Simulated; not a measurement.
Someone proposes this structure and relaxes it. Formaldehyde (intended: SMILES C=O), every atom displaced at random, sigma 0.10 A.

```xyz
4

C      0.0271     0.0742     0.0480
O      1.1850    -0.2538     0.0100
H     -0.8641    -0.8559     0.1284
H     -0.3480     1.0355    -0.1864
```
Charge 0, spin multiplicity 1.

Level of theory: CAM-B3LYP/def2-TZVP, restricted.

After 7 energy evaluations the energy has fallen by 10.7 kcal/mol and the intended bonds are there. Against the start: Newly counted as bonds: C1–H3 (1.29 → 1.11 Å). The end point (C2v): minimum.

Final geometry:
```xyz
4

C     -0.0064     0.0014    -0.0002
O      1.1584    -0.2614     0.0402
H     -0.7849    -0.7743     0.1188
H     -0.3671     1.0343    -0.1588
```

Bonds are judged by distance (1.2 times the sum of covalent radii, 1.32 for bridging hydrogen, 1.5 where pieces are held stiffly; atoms across a flat four-ring of two O, N, S or halogen bridges, and doubly bridged s-block atoms, are not joined).
